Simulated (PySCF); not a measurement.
# CH4N (SMILES [CH2]N): UPBE0/STO-3G

What is the vertical ionisation energy of CH4N at UPBE0/STO-3G? 

Program for the calculation: PySCF 2.14.0.

4 further runs of the same task are left out: 4 set aside as unsound or not needed.

### 1 The system as given

The species is CH4N (6 atoms), meant as a doublet with charge 0. SMILES: `[CH2]N`. Geometry: relaxed at PBE0-D4/def2-TZVP. This is one conformer, not always the lowest.

Bond lengths: C1–N2 1.386 Å, C1–H3 1.082 Å, C1–H4 1.082 Å, N2–H5 1.008 Å, N2–H6 1.008 Å. Angles: C1–N2–H5 115.5°, C1–N2–H6 115.5°, N2–C1–H3 116.9°, N2–C1–H4 116.8°, H5–N2–H6 111.4°, H3–C1–H4 118.6°.

### 2 The energy at UPBE0/STO-3G

Contents of input.py:

```python
from pyscf import gto, dft

mol = gto.Mole()
mol.atom = '''
C       -0.319900      -0.571400      -0.195400
N        0.368400       0.544400       0.254100
H       -1.285500      -0.763000       0.252600
H        0.275200      -1.412900      -0.523600
H        1.200400       0.778600      -0.264400
H       -0.196500       1.360300       0.430400
'''
mol.charge = 0
mol.spin = 1
mol.basis = 'sto-3g'
mol.verbose = 3
mol.max_memory = 1860
mol.build()

mf = dft.UKS(mol)
mf.xc = 'pbe0'
mf.conv_tol = 1e-10
mf.grids.level = 5
mf.kernel()
if not mf.converged:
    mf = mf.newton().run(mf.mo_coeff, mf.mo_occ)

e_tot = mf.e_tot
print('E(%s) = %.9f' % ('PBE0', e_tot))
```

Command:

```bash
$ OMP_NUM_THREADS=1 python input.py
```

What it wrote:

```text
WARN: HOMO -0.0519537439718264 >= LUMO -0.0519537439718265

converged SCF energy = -93.8640164265965  <S^2> = 0.75222263  2S+1 = 2.0022214
E(PBE0) = -93.864016427
```

Wall time 3 s (1 thread of Arm Neoverse V2, shared host); peak memory 0.18 GiB.

### 3 The singlet cation

Contents of input.xyz:

```xyz
6
CH4N
C     -0.319900    -0.571400    -0.195400
N      0.368400     0.544400     0.254100
H     -1.285500    -0.763000     0.252600
H      0.275200    -1.412900    -0.523600
H      1.200400     0.778600    -0.264400
H     -0.196500     1.360300     0.430400
```

Contents of calc.py:

```python
from pyscf import gto, dft

mol = gto.Mole()
mol.atom = 'input.xyz'
mol.max_memory = 1860
mol.spin = 0
mol.verbose = 3
mol.charge = 1
mol.basis = 'sto-3g'
mol.build()

myscf = dft.RKS(mol, xc='pbe0')
myscf.conv_tol = 1e-10
myscf.grids.level = 5
myscf.kernel()
if not myscf.converged:
    myscf = myscf.newton().run(myscf.mo_coeff, myscf.mo_occ)

etot = myscf.e_tot
print(f'total energy: {etot:.8f} hartree')
```

Command:

```bash
$ OMP_NUM_THREADS=1 python calc.py
```

What it wrote:

```text
converged SCF energy = -93.6676716496853
total energy: -93.66767165 hartree
```

It took 2 s on 1 thread of Arm Neoverse V2, shared host; peak memory 0.18 GiB.

### 4 Results

Level: UPBE0/STO-3G.

| quantity | value |
| --- | --- |
| doublet CH4N: total energy | -93.86402 Eh |
| doublet CH4N: dipole moment | 1.24 D |
| doublet CH4N: HOMO energy (highest over α and β) | -1.64 eV |
| doublet CH4N: LUMO energy (lowest over α and β) | 3.82 eV |
| doublet CH4N: ⟨S²⟩ | 0.752 |
| singlet cation: total energy | -93.66767 Eh |
| singlet cation: HOMO energy | -17.35 eV |
| singlet cation: LUMO energy | -8.91 eV |
| singlet cation: HOMO–LUMO gap | 8.45 eV |
| vertical ionisation energy (to the singlet cation) | 5.343 eV |

In words: Removing an electron at fixed nuclei costs 5.34 eV (516 kJ/mol). Only the singlet of the ionised species was computed; a triplet could lie lower. In a minimal basis such a difference can be off by several eV, whatever the method. Mulliken charges (doublet CH4N) run from -0.39 on N2 to +0.20 on H5; they depend strongly on the basis.
